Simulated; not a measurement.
Molecule: HSO$_{2}$, charge 0, multiplicity 2. SMILES: O=[SH]=O
Geometry: optimised at B3LYP-D3(BJ)/def2-TZVP.

Wanted: enthalpy of formation at 298 K, in kcal/mol. Set-up: non-relativistic; six Cartesian d functions in 6-31G* and its kin unless marked 5d; spin-orbit terms left out; UHF or UKS for open shells; no dispersion term unless named. Ab initio and DFT rows: single points at B3LYP-D3(BJ) geometries, with unscaled harmonic terms from B3LYP/6-31G* at its own minima, enthalpies of formation by atomisation with measured atoms.

```
species   coefficient  E at B3LYP/6-31G*, Eh  E at B3LYP/def2-TZVPD, Eh  H(298 K) - E, kcal/mol
--------  -----------  ------------------------------  ----------------------------------  ----------------------
O=[SH]=O           +1                      -549.12287                          -549.27051                   12.32
H atom             -1                        -0.50027                            -0.50215                       -
O atom             -2                       -75.06062                           -75.09698                       -
S atom             -1                      -398.10499                          -398.13302                       -
```

The atoms take no thermal term, since their enthalpies of formation at 0 K are used: the result is the sum of coefficient times E, plus the molecule's thermal term, plus number times (enthalpy of formation minus H(298) - H(0)) over the atoms. Measured values of the atoms (G2/97 table in ASE), kcal/mol:

```tsv
atom	number	enthalpy of formation of the gas at 0 K	H(298) - H(0) of the element's standard state
H	1	51.63	1.01
O	2	58.99	1.04
S	1	65.66	1.05
```

 1 Eh = 627.5095 kcal/mol.

Work the quantity out at each level.


- B3LYP/6-31G*: the sum of coefficient times E is -0.39637 Eh, or -248.73 kcal/mol; the thermal terms add 12.32; the atoms' measured terms add 231.13. Result: -5.3 kcal/mol.
- B3LYP/def2-TZVPD: the sum of coefficient times E is -0.44138 Eh, or -276.97 kcal/mol; the thermal terms add 12.32; the atoms' measured terms add 231.13. Result: -33.5 kcal/mol.
